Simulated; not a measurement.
# Molecular dynamics of ClH4NSi

Input:

```yaml
crystal:
  periodic: [false, false, false]
  atoms:
    - { symbol: Si, position_ang: [0.284119, -0.129687, -0.24774] }
    - { symbol: "N", position_ang: [0.970341, -0.019155, 1.491227] }
    - { symbol: H, position_ang: [1.250043, -0.902736, 1.913692] }
    - { symbol: H, position_ang: [0.74121, 0.672469, 2.211975] }
    - { symbol: H, position_ang: [1.789175, -0.070758, 0.379799] }
    - { symbol: H, position_ang: [-0.260211, 1.26617, -0.335137] }
    - { symbol: Cl, position_ang: [-1.416575, -1.363001, -0.250916] }
basis:
  gaussian: { orbitals: def2-SVP }
hamiltonian:
  xc: pbe0
  dispersion: d4
md:
  timestep: 0.5
  n_steps: 200
  ensemble: nve
  temperature: 100.0
  initial_velocities: maxwell_boltzmann
  seed: 9310
```

Command:

```bash
$ dft run input.yaml --threads 1 --pin off --max-ram 2048MiB --backend cpu --events-out ev --progress --plain --runs-dir out
```

It starts at the highest image of a converged band. Of that band: The profile has 2 maxima (images 3, 7) with wells between them (image 5): this band takes more than one step, which may be the mechanism or a detour left from its start path. Neighbouring images differ by up to 1.9 eV, so the band resolves the path poorly. A vibrational analysis at the climbing image gives one clearly imaginary mode, 1510i cm⁻¹: a first-order saddle point.

Output, in part (step lines, the closing report, with atoms numbered from 0):

```
md step     0: t =     0.00 fs  T =   100.0 K  F+E_penalty+E_count = -21937.77828668 eV  E_kin = 0.064630 eV  conserved = -21937.71365668 eV  (26 SCF iters)
md step     1: t =     0.50 fs  T =    97.1 K  F+E_penalty+E_count = -21937.77635736 eV  E_kin = 0.062740 eV  conserved = -21937.71361777 eV  (24 SCF iters)
md step     2: t =     1.00 fs  T =    89.2 K  F+E_penalty+E_count = -21937.77115382 eV  E_kin = 0.057631 eV  conserved = -21937.71352284 eV  (24 SCF iters)
md step     3: t =     1.50 fs  T =    78.5 K  F+E_penalty+E_count = -21937.76415670 eV  E_kin = 0.050748 eV  conserved = -21937.71340891 eV  (24 SCF iters)
md step     4: t =     2.00 fs  T =    67.8 K  F+E_penalty+E_count = -21937.75715797 eV  E_kin = 0.043845 eV  conserved = -21937.71331308 eV  (24 SCF iters)
md step     5: t =     2.50 fs  T =    59.4 K  F+E_penalty+E_count = -21937.75167350 eV  E_kin = 0.038412 eV  conserved = -21937.71326123 eV  (24 SCF iters)
md step     6: t =     3.00 fs  T =    54.6 K  F+E_penalty+E_count = -21937.74852901 eV  E_kin = 0.035267 eV  conserved = -21937.71326233 eV  (24 SCF iters)
md step     7: t =     3.50 fs  T =    53.2 K  F+E_penalty+E_count = -21937.74771963 eV  E_kin = 0.034414 eV  conserved = -21937.71330607 eV  (24 SCF iters)
[... lines left out ...]
Total energy: -21938.64918707 eV, -806.2304870742 hartree
Atom 0 at     0.231895    -0.056405    -0.752429 Å, force     1.139319     0.074937     0.577836 eV/Å
Atom 1 at     0.841510    -0.242154     1.810848 Å, force    -3.622522     0.273964     0.026149 eV/Å
Atom 2 at     0.807969    -1.264204     1.670323 Å, force     0.302242     0.649964     0.526535 eV/Å
Atom 3 at     0.042904     0.050768     2.503912 Å, force     1.927611    -0.862833    -1.899270 eV/Å
Atom 4 at     1.690671     0.121416     2.159789 Å, force     1.439476     0.122685     0.504268 eV/Å
Atom 5 at    -0.335251     1.366451    -0.620477 Å, force    -0.417376    -0.140439     0.301017 eV/Å
Atom 6 at    -1.286937    -1.313306    -0.021249 Å, force    -0.768750    -0.118277    -0.036535 eV/Å
Dipole moment:     0.314176     0.124498     0.688811 e Å
```

The steps, from the saved trajectory:

| time (fs) | T (K) | potential energy less start (eV) | conserved less start (meV/atom) |
| --- | --- | --- | --- |
| 0 | 100 | 0.000 | 0.00 |
| 3 | 55 | 0.030 | 0.06 |
| 6 | 68 | 0.021 | 0.06 |
| 9 | 237 | -0.088 | 0.08 |
| 12 | 822 | -0.466 | 0.10 |
| 15 | 1588 | -0.962 | -0.02 |
| 18 | 1660 | -1.010 | -0.26 |
| 21 | 1393 | -0.834 | 0.17 |
| 24 | 1964 | -1.209 | -0.60 |
| 27 | 1962 | -1.208 | -0.69 |
| 30 | 1268 | -0.753 | 0.26 |
| 33 | 1547 | -0.940 | -0.61 |
| 36 | 1593 | -0.970 | -0.65 |
| 39 | 1010 | -0.587 | 0.19 |
| 42 | 1225 | -0.731 | -0.51 |
| 45 | 1475 | -0.892 | -0.41 |
| 48 | 1254 | -0.746 | -0.02 |
| 51 | 994 | -0.580 | -0.34 |
| 54 | 830 | -0.471 | 0.11 |
| 57 | 1144 | -0.677 | -0.26 |
| 60 | 863 | -0.494 | -0.05 |
| 63 | 796 | -0.448 | 0.25 |
| 66 | 1214 | -0.723 | -0.40 |
| 69 | 930 | -0.536 | 0.03 |
| 72 | 801 | -0.453 | -0.02 |
| 75 | 984 | -0.573 | -0.28 |
| 78 | 861 | -0.492 | 0.00 |
| 81 | 779 | -0.441 | -0.37 |
| 84 | 494 | -0.254 | 0.06 |
| 87 | 803 | -0.455 | -0.16 |
| 90 | 934 | -0.542 | -0.37 |
| 93 | 795 | -0.450 | -0.16 |
| 96 | 1140 | -0.675 | -0.46 |
| 99 | 1276 | -0.761 | -0.11 |

The run went to its last step. The conserved energy stayed within 0.72 meV per atom of its start (net change -0.32 meV per atom), so the integration is sound. The kinetic energy rose, since the run started high on the potential surface and went downhill. It ends in pieces (ClHSi + H3N), so much of that is their flight and rotation, not heat. A run of 0.1 ps of so small a system gives no equilibrium averages. The orbitals stay closed-shell, which can raise the energy where a bond breaks towards radicals; this wasn't checked here.

Between its relaxed ends the band would form N2–H5 and break Si1–H5. These pairs go: N2–H5 1.38 → 0.99 Å, Si1–H5 1.63 → 3.26 Å. In the last frame they stand as after the step (other bonds may differ from the relaxed reactants and products). Also parted: Si1–N2 1.87 → 2.64 Å. It ends as ClHSi + H3N. Pairs count as bonded within 1.25 times the sum of covalent radii (0.12 Å more for H–H).

Last frame:

```xyz
7
Properties=species:S:1:pos:R:3
Si 0.232 -0.056 -0.752
N 0.842 -0.242 1.811
H 0.808 -1.264 1.670
H 0.043 0.051 2.504
H 1.691 0.121 2.160
H -0.335 1.367 -0.621
Cl -1.287 -1.313 -0.021
```

Run time: 5.3 min on 1 thread of Arm Neoverse V2 (shared host), peak memory 0.12 GiB.
